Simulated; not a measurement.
```yaml
crystal:
  periodic: [false, false, false]
  atoms:
    - {symbol: C, position_ang: [0.131194, -1.605103, 0.190823]}
    - {symbol: N, position_ang: [0.604565, -0.298024, 0.543029]}
    - {symbol: C, position_ang: [1.952562, -0.072839, 0.142850]}
    - {symbol: N, position_ang: [-0.245826, 0.772124, 0.081227]}
    - {symbol: C, position_ang: [-0.687395, 0.615830, -1.280869]}
    - {symbol: C, position_ang: [-1.339835, 0.967032, 1.019649]}
    - {symbol: H, position_ang: [-0.919684, -1.714875, 0.566610]}
    - {symbol: H, position_ang: [0.197253, -1.900432, -0.814291]}
    - {symbol: H, position_ang: [0.777242, -2.295447, 0.767377]}
    - {symbol: H, position_ang: [2.297322, 0.937435, 0.458004]}
    - {symbol: H, position_ang: [2.123199, -0.104700, -0.936481]}
    - {symbol: H, position_ang: [2.592661, -0.823233, 0.608216]}
    - {symbol: H, position_ang: [0.134486, 0.541942, -1.916018]}
    - {symbol: H, position_ang: [-1.438103, -0.072686, -1.414421]}
    - {symbol: H, position_ang: [-1.165528, 1.582225, -1.605819]}
    - {symbol: H, position_ang: [-1.883857, 1.906904, 0.683108]}
    - {symbol: H, position_ang: [-0.900235, 1.150333, 2.001754]}
    - {symbol: H, position_ang: [-2.096609, 0.217100, 1.024700]}
basis:
  gaussian: {orbitals: cc-pVDZ, nuclear_model: gaussian}
hamiltonian: {xc: {name: HF}}
correlation: {method: mp2, frozen_orbitals: {C: 0}}
accuracy: high
```

```sh
$ dft run in.yaml --threads 4 --pin off --events-out ev --progress --plain --max-ram 11315MiB
```

Output, abridged:

```
Functional definition: HF
Error: "frozen_orbitals" has no count for N
```

What is wrong with this run?

Frozen orbitals are typed for one element alone, and the program wants a count for each. The program refused the input.
